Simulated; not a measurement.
Two isomers of C4H5F: A = `FC1=CCC1`, B = `C=C=CCF`.

Program: an electronic-structure code. Geometries: PBE0-D4/def2-TZVP. ΔE: electronic, gas phase. CCSD(T)/CBS adds triple-zeta CCSD(T) − MP2 to the extrapolated MP2 energy (def2 sets, frozen cores). DFT in def2-TZVPP. Each species was taken in one conformer, which may not be the lowest.

A:

Z-matrix (Å, degrees):
```
C
C 1 1.562
C 1 1.515 2 87.5
H 1 1.093 2 113.9 3 116.8
H 1 1.092 2 113.9 3 -116.9
C 2 1.490 1 83.6 3 -0.0
H 2 1.092 1 115.1 3 -115.7
H 2 1.092 1 115.0 3 115.6
H 3 1.080 1 133.6 2 -180.0
F 6 1.323 2 128.7 1 -180.0
```

B:

```xyz
10

C     0.288    1.810   -1.022
C     0.190    0.868   -0.134
C     0.077   -0.083    0.748
C    -0.352   -1.468    0.398
F     0.636   -2.377    0.744
H     1.222    1.994   -1.541
H    -0.559    2.443   -1.267
H     0.293    0.122    1.794
H    -1.253   -1.750    0.953
H    -0.542   -1.560   -0.673
```

Question: Which is lower in electronic energy at CCSD(T)/CBS, and by how much? (Best estimate.)

Answer: Computed: A, by 7.1 kcal/mol.

Question: Give E(B) − E(A) in kcal/mol with LDA (SPW92), PBE-D4, CCSD/def2-TZVPP, PBE0-D4, ωB97M-V, CCSD(T)/def2-SVP, MP2/def2-TZVPP. (An estimate is asked.)

Answer: the program gave: LDA (SPW92) 12.9, PBE-D4 7.8, CCSD/def2-TZVPP 6.9, PBE0-D4 10.0, ωB97M-V 7.4, CCSD(T)/def2-SVP 8.7, MP2/def2-TZVPP 9.9. None reverses the order clearly.

Question: Does the order hold for the free energy at 298.15 K (harmonic terms from PBE0-D4)? (Estimate.)

Answer: Computed: Yes: G(B) − G(A) = +4.6 kcal/mol, for one conformer each.

Largest T1 diagnostic: 0.012.

In def2-TZVPP, CCSD(T) changes the Hartree–Fock value by +4.8 kcal/mol (the triples alone add +0.3 kcal/mol) and MP2 changes it by +7.5 kcal/mol. From r2SCAN to r2SCAN0 (25 % exact exchange), in def2-TZVPP and without D4, E(B) − E(A) moves by +2.2 kcal/mol.

Wall times of runs on species here (10 atoms): PBE0-D4/def2-TZVPP single point (2 runs), 2 to 6 s each; PBE-D4/def2-TZVPP single point (2 runs), 1.9 to 6.5 s each; B97M-V/def2-TZVPP single point (2 runs), 7 to 22 s each; wB97M-V/def2-TZVPP single point (2 runs), 8 to 25 s each; CCSD(T)/def2-TZVPP single point (2 runs), 1.7 to 4.5 min each; PBE0-D4/def2-TZVP vibrational analysis (2 runs), 1.7 to 5 min each. They ran on 2 to 4 threads (processor not recorded). The program was a development build.
